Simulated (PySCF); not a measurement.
Nuclear quadrupole coupling in `C=CCC#[O+]`

C4H5O (charge +1).
Z-matrix (Å and degrees, PBE0-D3(BJ)/def2-SVP geometry), rows numbered from 1:
```
C 
C   1  1.3321
C   2  1.5241  1  122.10
C   3  1.4319  2  107.73  1    98.26
O   4  1.1185  3  176.09  2    -8.51
H   1  1.0948  2  122.96  3    -0.91
H   1  1.0936  2  119.99  3   177.76
H   2  1.0938  1  122.40  3  -178.94
H   3  1.1080  2  113.75  1   -19.26
H   3  1.1082  2  114.01  1  -143.10
```

Field gradients from the PBE0/pcSseg-1 density (PySCF, non-relativistic), principal values in atomic units, ordered |Vxx| ≤ |Vyy| ≤ |Vzz|:

| atom | Vxx | Vyy | Vzz |
| --- | --- | --- | --- |
| O5 | 0.1396 | 0.2482 | -0.3878 |

Task: Find the asymmetry η = (Vxx − Vyy)/Vzz and the couplings χ = eQV/h (234.96 MHz × Q in barn × V in au), with Q(17O) = −0.0256 b.

Result: 
| atom | environment | nucleus | η | χzz (MHz) | χxx (MHz) | χyy (MHz) |
| --- | --- | --- | --- | --- | --- | --- |
| O5 | oxygen bonded to C | 17O | 0.28 | 2.333 | -0.840 | -1.493 |

Task: What is Vzz at O5 in SI units (1 au = 9.71736 × 10²¹ V/m²)?

Result: -0.3878 au = -3.769 × 10²¹ V/m².

Task: What couplings would deuterons (Q(2H) = 0.00286 b) have in place of the hydrogens, at this geometry?

Result: 
```json
{"atom": "H6", "bonded to": "C1", "bond length (Å)": "1.095", "Vzz (au)": "0.2926", "η": "0.04", "χzz (kHz)": "197"}
{"atom": "H7", "bonded to": "C1", "bond length (Å)": "1.094", "Vzz (au)": "0.2930", "η": "0.03", "χzz (kHz)": "197"}
{"atom": "H8", "bonded to": "C2", "bond length (Å)": "1.094", "Vzz (au)": "0.2916", "η": "0.11", "χzz (kHz)": "196"}
{"atom": "H9", "bonded to": "C3", "bond length (Å)": "1.108", "Vzz (au)": "0.2620", "η": "0.07", "χzz (kHz)": "176"}
{"atom": "H10", "bonded to": "C3", "bond length (Å)": "1.108", "Vzz (au)": "0.2610", "η": "0.07", "χzz (kHz)": "175"}
```

Geometry: PBE0-D3(BJ)/def2-SVP, one conformer, isolated ion. With so small a basis the couplings can be 20 % off.

Cost: the PBE0/pcSseg-1 NMR shielding run behind this (10 atoms in its input) took 10 s of wall time on one thread (processor not recorded).
